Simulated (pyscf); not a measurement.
Elementary routes open to H₂N–SiH₂–NH₂ (SMILES N[SiH2]N) + H• (SMILES [H]) in the gas phase (doublet surface):
A. H₂N–SiH•–NH₂ (SMILES N[SiH]N) + H₂ (SMILES [H][H]) (H–Si broken; H–H formed)
B. NH₃ (SMILES N) + H₂N–SiH₂• (SMILES N[SiH2]) (N–Si broken; H–N formed)

Single points on ωB97X-D3(BJ)/def2-SVP structures (PySCF, gas phase).

### Question
Rank the routes by free-energy barrier at 1200 K, lowest first, for ωB97M-D3(BJ)/def2-TZVP energies (ideal gas, 1 atm, RRHO with modes under 100 cm⁻¹ raised to 100, one conformer, R ln 2 for chiral ones without a mode under 150 cm⁻¹).

### Answer
A (28.1 kcal/mol), B (50.5 kcal/mol)

Route A is the fastest of these, ahead of the next by 22.5 kcal/mol. The most stable products are those of A (ΔG = -16.8 kcal/mol), so kinetics and thermodynamics agree. At 298 K A is still the fastest. Only these routes are compared; each barrier is that of the saddle found, and lower ones may exist.
